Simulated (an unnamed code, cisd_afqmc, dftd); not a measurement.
System: C₂H₄N, charge 0, doublet. C2H4N (SMILES C1C[N]1, doublet).
B3LYP-D3(BJ)/def2-TZVP minimum from the unnamed code:
```xyz
7

C     -0.0055    -0.3400     0.7380
N      0.0239     0.9117    -0.0030
C     -0.0125    -0.3447    -0.7357
H     -0.9209    -0.5404     1.2869
H     -0.9331    -0.5486    -1.2745
H      0.9033    -0.5884     1.2783
H      0.8910    -0.5965    -1.2831
```
Charge 0, spin multiplicity 2.

Quantity: enthalpy of formation at 298 K (by atomisation, with harmonic B3LYP-D3(BJ) thermal terms and the atoms' measured values of the G2/97 table; no spin-orbit terms), in kcal/mol. Radicals and triplets start from unrestricted determinants; spin-orbit coupling is neglected. Correlated methods leave the cores frozen. Rows without X2C or -DK are non-relativistic. AFQMC is phaseless with a CISD trial state; ± is one standard error, without the phaseless bias. Outlying blocks are dropped, and bars are widened where a walk drifts. Over all cases where full CI ran beside it in this data, AFQMC minus full CI had a median of +0.1 mEh and passed +0.4 mEh in a tenth of the cases. CBS(X,Y): correlation extrapolated as X^-3, Hartree-Fock from the larger set. A bracket is a step between two methods taken in the basis named. The functionals are non-relativistic, so their misses hold any scalar relativity. Double hybrids freeze cores in their MP2 part. '+ core + X2C': CCSD(T) terms for core correlation (cc-pwCVTZ) and scalar relativity (cc-pVTZ-DK). Where a partner has so few electrons that a lower coupled-cluster level is exact, that level stands in.

```
level                                                                                        program  enthalpy of formation at 298 K (kcal/mol)  difference against the last row
------------------------------------------------------------------------------------  --------------  -----------------------------------------  -------------------------------
HF/aug-cc-pVTZ                                                                               unnamed                                      255.2                            183.5
HF/cc-pVQZ                                                                                   unnamed                                      254.5                            182.8
r2SCANh-D4/def2-TZVPD                                                                unnamed + dftd4                                       70.5                             -1.2
r2SCANh/def2-TZVPD                                                                           unnamed                                       71.0                             -0.7
B2PLYP-D3(BJ)/def2-TZVPD                                                             unnamed + dftd3                                       76.0                              4.3
MP2/cc-pVTZ                                                                                  unnamed                                       85.0                             13.3
MP2/cc-pVQZ                                                                                  unnamed                                       74.4                              2.7
CCSD/CBS(aug-cc-pVTZ,aug-cc-pVQZ)                                                            unnamed                                       85.4                             13.7
CCSD/CBS(cc-pVTZ,cc-pVQZ)                                                                    unnamed                                       85.6                             13.9
CCSD(T)/aug-cc-pVTZ                                                                          unnamed                                       87.9                             16.2
CCSD(T)/CBS(aug-cc-pVTZ,aug-cc-pVQZ)                                                         unnamed                                       74.3                              2.6
AFQMC/CISD/cc-pVDZ                                                                        cisd_afqmc                                125.3 ± 0.3                             53.6
CCSD(T)/CBS(aug-cc-pVTZ,aug-cc-pVQZ) + [CCSDT(Q) - CCSD(T)]/aug-cc-pVDZ + core + X2C         unnamed                                       71.7                              0.0
```
